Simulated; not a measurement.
**CH4B (doublet): trial inputs and their diagnosis**

1 input is run for CH4B (doublet) as typed; the log has to tell whether the result can be used and what must change.

Program: an electronic-structure code, Gaussian basis. Level of theory: the settings change from run to run. These are calculated values, not measurements.

19 further runs of the same task are left out: 10 that didn't finish, 9 set aside as unsound or not needed. Runs told in other sessions of the task aren't counted.

## 1. What is computed

The geometry is a PBE0/def2-TZVP stationary point (not a proven minimum).

6 atoms, charge 0, spin multiplicity 2.

Atoms are counted from 1 here; the program's logs count them from 0.

Bond lengths: B1–C2 1.523 Å, B1–H3 1.197 Å, B1–H4 1.197 Å, C2–H5 1.087 Å, C2–H6 1.087 Å. Angles: C2–B1–H3 120.3°, C2–B1–H4 120.3°, H3–B1–H4 119.4°, B1–C2–H5 123.1°, B1–C2–H6 123.1°, H5–C2–H6 113.9°.

## 2. Input 1

Contents of in.yaml:

```yaml
crystal:
  periodic: [false, false, false]
  atoms:
    - {symbol: B, position_ang: [0.000000, 0.000000, 0.794931]}
    - {symbol: C, position_ang: [0.000000, 0.000000, -0.728406]}
    - {symbol: H, position_ang: [0.072011, 1.031163, 1.398445]}
    - {symbol: H, position_ang: [-0.072010, -1.031163, 1.398445]}
    - {symbol: H, position_ang: [-0.081830, 0.907428, -1.321721]}
    - {symbol: H, position_ang: [0.081830, -0.907428, -1.321721]}
basis:
  gaussian: {orbitals: "6-31G*"}
magnetization: {spin_polarized: false, initial_magnetization: 1}
correlation: {active_space: {window: {electrons: 3, orbitals: 3}, places: [1, 2]}}
```

On the command line:

```console
$ dft run in.yaml --threads 1 --pin off --events-out ev --progress --plain --max-ram 2393MiB
```

The program printed:

```text
Error: invalid value for `correlation.active_space`: name one of window, places and ras
```

It took 0.03 s on 1 thread of Intel Xeon at 2.80GHz, shared host.

**Diagnosis.** The run was refused. The active space is defined twice. Fix: keep one definition.

## 3. Summary

| input | level | ended | cause | time |
| --- | --- | --- | --- | --- |
| 1 | CASSCF(3,3)/6-31G* | refused | the active space is defined twice | 0.03 s |

1 refused.
